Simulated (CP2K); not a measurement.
# CF (SMILES [C]F) at UBLYP-D3(BJ)/DZVP-MOLOPT-SR-GTH (core potential)

Aim: the vertical ionisation energy of CF at UBLYP-D3(BJ)/DZVP-MOLOPT-SR-GTH (core potential), from 2 runs. 

Program for the calculation: CP2K 2026.2.

2 further runs of the same task are left out: 2 that didn't finish.

## Step 1: The system as given

CF: 2 atoms, total charge 0, spin state doublet. SMILES: `[C]F`. The coordinates come from a PBE0-D4/def2-TZVP relaxation.

Bond lengths: C1–F2 1.268 Å.

## Step 2: The energy at UBLYP-D3(BJ)/DZVP-MOLOPT-SR-GTH (core potential)

Contents of mol.inp:

```
&GLOBAL
  PROJECT mol
  RUN_TYPE ENERGY
  PRINT_LEVEL MEDIUM
&END GLOBAL

&FORCE_EVAL
  METHOD QS
  &DFT
    BASIS_SET_FILE_NAME BASIS_MOLOPT
    POTENTIAL_FILE_NAME GTH_POTENTIALS
    CHARGE 0
    MULTIPLICITY 2
    UKS T
    # Quickstep
    &QS
      METHOD GPW
      EPS_DEFAULT 1.0E-10
    &END QS
    &MGRID
      CUTOFF 400
      REL_CUTOFF 50
      NGRIDS 4
    &END MGRID
    &POISSON
      PERIODIC NONE
      POISSON_SOLVER MULTIPOLE
    &END POISSON
    &SCF
      SCF_GUESS ATOMIC
      EPS_SCF 1.0E-06
      MAX_SCF 40
      &OT ON
        MINIMIZER DIIS
        PRECONDITIONER FULL_ALL
      &END OT
      &OUTER_SCF
        EPS_SCF 1.0E-06
        MAX_SCF 10
      &END OUTER_SCF
    &END SCF
    # functional
    &XC
      &XC_FUNCTIONAL BLYP
      &END XC_FUNCTIONAL
      &VDW_POTENTIAL
        POTENTIAL_TYPE PAIR_POTENTIAL
        &PAIR_POTENTIAL
          TYPE DFTD3(BJ)
          PARAMETER_FILE_NAME dftd3.dat
          REFERENCE_FUNCTIONAL BLYP
          R_CUTOFF 15
        &END PAIR_POTENTIAL
      &END VDW_POTENTIAL
    &END XC
    # extra output
    &PRINT
      &MOMENTS
        PERIODIC F
        REFERENCE COM
        MAX_MOMENT 1
      &END MOMENTS
      &MO_CUBES
        NLUMO 5
        NHOMO -1
        WRITE_CUBE F
      &END MO_CUBES
      &HIRSHFELD OFF
      &END HIRSHFELD
    &END PRINT
  &END DFT
  # structure
  &SUBSYS
    &CELL
      ABC [angstrom] 7 7 8.3
      PERIODIC NONE
    &END CELL
    &COORD
      UNIT bohr
      C      0.0000000     0.0000000     0.0058204
      F      0.0000000     0.0000000     2.4024466
    &END COORD
    &TOPOLOGY
      &CENTER_COORDINATES
      &END CENTER_COORDINATES
    &END TOPOLOGY
    &KIND C
      BASIS_SET DZVP-MOLOPT-SR-GTH-q4
      POTENTIAL GTH-BLYP-q4
    &END KIND
    &KIND F
      BASIS_SET DZVP-MOLOPT-SR-GTH-q7
      POTENTIAL GTH-BLYP-q7
    &END KIND
  &END SUBSYS
&END FORCE_EVAL
```

Launch:

```
$ OMP_NUM_THREADS=1 cp2k.psmp mol.inp > mol.out
```

What it wrote:

```text
CP2K| version string:                                       CP2K version 2026.2
[...]
 GLOBAL| Method name                                                        CP2K
[...]
 GLOBAL| Run type                                                         ENERGY
[...]
 DFT| Spin unrestricted (spin-polarized) Kohn-Sham calculation               UKS
 DFT| Multiplicity                                                             2
[...]
 DFT| Charge                                                                   0
[...]
 FUNCTIONAL| BECKE88:
 FUNCTIONAL| LYP:
[...]
 QS| Method:                                                                 GPW
[...]
 QS| Density cutoff [a.u.]:                                                200.0
[...]
 QS| Relative density cutoff [a.u.]:                                        25.0
[...]
                             - Atoms:                                          2
[...]
                             - Spherical basis functions:                     26
[...]
 Number of electrons:                                                          6
[...]
     1 OT DIIS     0.15E+00    0.8     0.15999018       -28.9129156922 -2.89E+01
[...]
    33 OT DIIS     0.15E+00    0.8     0.00000073       -29.7240623400 -1.22E-08
  *** SCF run converged in    33 steps ***
[...]
  Overlap energy of the core charge distribution:               0.00000002432661
  Self energy of the core charge distribution:                -77.99107392169240
  Core Hamiltonian energy:                                     22.11185170957868
  Hartree energy:                                              32.41131026172084
  Exchange-correlation energy:                                 -6.25549210019456
  Dispersion energy:                                           -0.00065831373784
  Total energy:                                               -29.72406233999867
[...]
                     Mulliken Population Analysis
 #  Atom  Element  Kind  Atomic population (alpha,beta) Net charge  Spin moment
       1     C        1         2.358257     1.390028     0.251715     0.968228
       2     F        2         3.641743     3.609972    -0.251715     0.031772
 # Total charge and spin        6.000000     5.000000    -0.000000     1.000000
[...]
  Dipole moment [Debye]
    X= -0.1869124E-05 Y=  0.4620755E-05 Z=  0.6680025E+00  Total=      0.6680025
[...]
 HOMO - LUMO gap [eV] :    5.293179
 ENERGY| Total FORCE_EVAL ( QS ) energy [hartree]            -29.724062339998667
[...]
```

Wall time 31 s (1 thread of Arm Neoverse V1, shared host); peak memory 0.53 GiB.

## Step 3: The singlet cation, same level

Contents of run.inp:

```
&GLOBAL
  PROJECT_NAME run
  RUN_TYPE ENERGY
  PRINT_LEVEL MEDIUM
&END GLOBAL

&FORCE_EVAL
  METHOD Quickstep
  &DFT
    BASIS_SET_FILE_NAME BASIS_MOLOPT
    POTENTIAL_FILE_NAME GTH_POTENTIALS
    CHARGE 1
    &QS
      METHOD GPW
      EPS_DEFAULT 1.0E-10
    &END QS
    &MGRID
      CUTOFF 400
      REL_CUTOFF 50
      NGRIDS 4
    &END MGRID
    &POISSON
      PERIODIC NONE
      POISSON_SOLVER MULTIPOLE
    &END POISSON
    &SCF
      SCF_GUESS ATOMIC
      EPS_SCF 1.0E-06
      MAX_SCF 80
      ADDED_MOS 3
      &DIAGONALIZATION
        ALGORITHM STANDARD
      &END DIAGONALIZATION
      &MIXING
        METHOD PULAY_MIXING
        ALPHA 0.4
        NBUFFER 8
      &END MIXING
    &END SCF
    &XC
      &XC_FUNCTIONAL BLYP
      &END XC_FUNCTIONAL
      &VDW_POTENTIAL
        POTENTIAL_TYPE PAIR_POTENTIAL
        &PAIR_POTENTIAL
          TYPE DFTD3(BJ)
          PARAMETER_FILE_NAME dftd3.dat
          REFERENCE_FUNCTIONAL BLYP
          R_CUTOFF 15
        &END PAIR_POTENTIAL
      &END VDW_POTENTIAL
    &END XC
    &PRINT
      &MOMENTS
        PERIODIC F
        REFERENCE COM
        MAX_MOMENT 1
      &END MOMENTS
      &MO ON
        ENERGIES T
        OCCUPATION_NUMBERS T
        NDIGITS 6
        &EACH
          QS_SCF 0
        &END EACH
        ADD_LAST NUMERIC
      &END MO
      &HIRSHFELD OFF
      &END HIRSHFELD
    &END PRINT
  &END DFT
  &SUBSYS
    &CELL
      ABC 7 7 8.3
      PERIODIC NONE
    &END CELL
    &COORD
      C      0.000000     0.000000     0.003080
      F      0.000000     0.000000     1.271320
    &END COORD
    &TOPOLOGY
      &CENTER_COORDINATES
      &END CENTER_COORDINATES
    &END TOPOLOGY
    &KIND C
      BASIS_SET DZVP-MOLOPT-SR-GTH-q4
      POTENTIAL GTH-BLYP-q4
    &END KIND
    &KIND F
      BASIS_SET DZVP-MOLOPT-SR-GTH-q7
      POTENTIAL GTH-BLYP-q7
    &END KIND
  &END SUBSYS
&END FORCE_EVAL
```

Launch:

```
$ OMP_NUM_THREADS=1 cp2k.psmp -i run.inp -o run.out
```

What it wrote:

```text
CP2K| version string:                                       CP2K version 2026.2
[...]
 GLOBAL| Method name                                                        CP2K
[...]
 GLOBAL| Run type                                                         ENERGY
[...]
 DFT| Spin restricted Kohn-Sham (RKS) calculation                            RKS
 DFT| Multiplicity                                                             1
[...]
 DFT| Charge                                                                   1
[...]
 FUNCTIONAL| BECKE88:
 FUNCTIONAL| LYP:
[...]
 QS| Method:                                                                 GPW
[...]
 QS| Density cutoff [a.u.]:                                                200.0
[...]
 QS| Relative density cutoff [a.u.]:                                        25.0
[...]
                             - Atoms:                                          2
[...]
                             - Spherical basis functions:                     26
[...]
 Number of electrons:                                                         10
[...]
     1 NoMix/Diag. 0.40E+00    0.4     0.52498249       -28.8363328670 -2.88E+01
[...]
    31 Pulay/Diag. 0.40E+00    0.5     0.00000088       -29.3837904761  1.75E-06
  *** SCF run converged in    31 steps ***
[...]
  Overlap energy of the core charge distribution:               0.00000002432658
  Self energy of the core charge distribution:                -77.99107392169240
  Core Hamiltonian energy:                                     21.14188182433226
  Hartree energy:                                              33.26368049216452
  Exchange-correlation energy:                                 -5.79762058152552
  Dispersion energy:                                           -0.00065831373767
  Total energy:                                               -29.38379047613224
[...]
                     Mulliken Population Analysis
 #  Atom  Element  Kind  Atomic population                           Net charge
       1     C        1          3.174927                              0.825073
       2     F        2          6.825073                              0.174927
 # Total charge                             10.000000                  1.000000
[...]
  Dipole moment [Debye]
    X=  0.3063574E-08 Y=  0.3066205E-08 Z= -0.1620955E+01  Total=      1.6209552
 ENERGY| Total FORCE_EVAL ( QS ) energy [hartree]            -29.383790476132241
[...]
```

Wall time 15 s (1 thread of Arm Neoverse V1, shared host); peak memory 0.66 GiB.

## Step 4: What came out

Level: UBLYP-D3(BJ)/DZVP-MOLOPT-SR-GTH (core potential).

```
                                          quantity         value
                          doublet CF: total energy  -29.72406 Eh
                         doublet CF: dipole moment        0.67 D
    doublet CF: HOMO energy (highest over α and β)      -3.86 eV
     doublet CF: LUMO energy (lowest over α and β)      -2.96 eV
                     doublet CF: dispersion energy  -1.73 kJ/mol
                                  doublet CF: ⟨S²⟩         0.754
                      singlet cation: total energy  -29.38379 Eh
                       singlet cation: HOMO energy     -20.15 eV
                       singlet cation: LUMO energy     -14.40 eV
                     singlet cation: HOMO–LUMO gap       5.74 eV
                 singlet cation: dispersion energy  -1.73 kJ/mol
vertical ionisation energy (to the singlet cation)      9.259 eV
```

In words: The vertical ionisation energy comes to 9.26 eV (214 kcal/mol). 
